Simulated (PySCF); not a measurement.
## Löwdin shares of the frontier orbitals

Species: C₅H₇N.
Cartesian coordinates in Å at the GFN2-xTB level; atoms count from 1:
```
atom  x, y, z in Å
C1     2.5063    0.0792   -0.1519
C2     1.2990   -0.3991   -0.4220
C3     0.0668    0.1774    0.1296
N4     0.1611    1.1833    0.9003
C5    -1.1841   -0.4911   -0.2820
C6    -2.4001   -0.1275    0.1043
H7     3.3999   -0.3561   -0.5654
H8     2.6167    0.9292    0.4988
H9     1.1739   -1.2537   -1.0741
H10   -0.7248    1.5384    1.2510
H11   -1.0655   -1.3364   -0.9477
H12   -3.2818   -0.6503   -0.2254
H13   -2.5719    0.7071    0.7668
```

Computed with TDDFT B3LYP/def2-SVPD, vertical, gas phase, core orbitals frozen in the response (PySCF 2.14.0, density-fitted response routines).

Kohn–Sham orbitals with the atoms that hold most of them (Löwdin shares over 4%, at most four atoms; ? is withheld):

```csv
orbital,ε (eV),atoms
HOMO-3,-9.99,"C1 26%, C2 20%, H8 12%, C3 12%"
HOMO-2,-7.95,"C6 26%, C5 25%, C2 16%, C1 14%"
HOMO-1,-7.31,"N4 63%, C3 11%, H10 8%, C5 7%"
HOMO,?,?
LUMO,-2.22,?
LUMO+1,0.02,"C1 21%, C2 20%, C5 20%, C6 18%"
LUMO+2,0.55,"C6 25%, C5 14%, H12 12%, H11 8%"
```

Q: Which atoms hold the LUMO, and with what shares?

A: N4 (bonded to C and H) 20%; C3 (bonded to 2 C and N) 18%; C6 (bonded to C and 2 H) 16%; C1 (bonded to C and 2 H) 13%. By element: carbon 47% or more, nitrogen 20%.

Q: Which atoms hold the HOMO, and with what shares?

A: N4 (bonded to C and H) 29%; C1 (bonded to C and 2 H) 20%; C2 (bonded to 2 C and H) 17%; C3 (bonded to 2 C and N) 11%. By element: carbon 48% or more, nitrogen 29%.

Q: What is the HOMO energy, and the HOMO–LUMO gap?

A: ε(HOMO) = -7.08 eV; the gap is 4.86 eV (0.1787 hartree).

Q: How does S1 compare with the orbital gap of 4.86 eV?

A: S1 is at 3.79 eV (f = 0.0012), 1.08 eV below the gap, made of HOMO-1→LUMO (100%). Its leading pair isn't HOMO and LUMO; the energies of that pair differ by 5.09 eV. 

Q: One configuration dominates each of S1, S2, S3, S4 and S6. Which, and how do the shares of the two leading atoms of either orbital change from the occupied to the empty one?

A: 
- S1 (3.79 eV, f 0.0012), HOMO-1→LUMO (100%): N4 63% → 20%, C3 11% → 18%
- S2 (4.62 eV, f 0.043), HOMO→LUMO (96%): N4 29% → 20%, C1 20% → 13%, C3 11% → 18%
- S3 (5.27 eV, f 0.215), HOMO-2→LUMO (91%): C6 26% → 16%, C5 25% → at most 14%, N4 at most 14% → 20%, C3 at most 14% → 18%
- S4 (6.27 eV, f 0.0000), HOMO-1→LUMO+1 (99%): N4 63% → at most 19%, C3 11% → at most 19%, C1 at most 8% → 21%, C2 at most 8% → 20%
- S6 (6.61 eV, f 0.348), HOMO→LUMO+1 (88%): N4 29% → at most 19%, C1 20% → 21%, C2 17% → 20%

On one thread of an x86-64 server (shared host), this took 16 s.

One conformer stands for the species.
